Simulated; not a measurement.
MgSiN2 (Pna2₁, No. 33), treated with G0W0@PBEsol (hard PAW, contour deformation).

The cell has the measured lattice parameters. Conventional cell: a = 5.2708 Å, b = 6.4692 Å, c = 4.9840 Å, α = 90.00°, β = 90.00°, γ = 90.00°.

The quasiparticle gap at Γ at a fixed k mesh 2×2×2:

```csv
response cutoff,value (eV)
"175 eV, 1641 empty bands",6.289
"210 eV, 2157 empty bands",6.308
"280 eV, 3322 empty bands",6.327
"350 eV, 4642 empty bands",6.337
```

Task: Taking the value to converge with the response cutoff E as E^(−3/2), extrapolate from the last two rows.

Result: With y = y∞ + c/w and weights w = 4685 and 6548 for the last two rows, y∞ = (w2 y2 − w1 y1)/(w2 − w1) = (6548 × 6.337 − 4685 × 6.327)/1863 = 6.362 eV, which lies 0.025 beyond the last row. Successive pairs of rows give 6.368, 6.362, 6.362. The limit also hangs on the law assumed, so its last digits aren't firm.

The other settings are not extrapolated, so this is the limit in one setting alone.

At the last cutoff the smallest gap on this mesh is 5.88 eV, with an edge away from Γ.
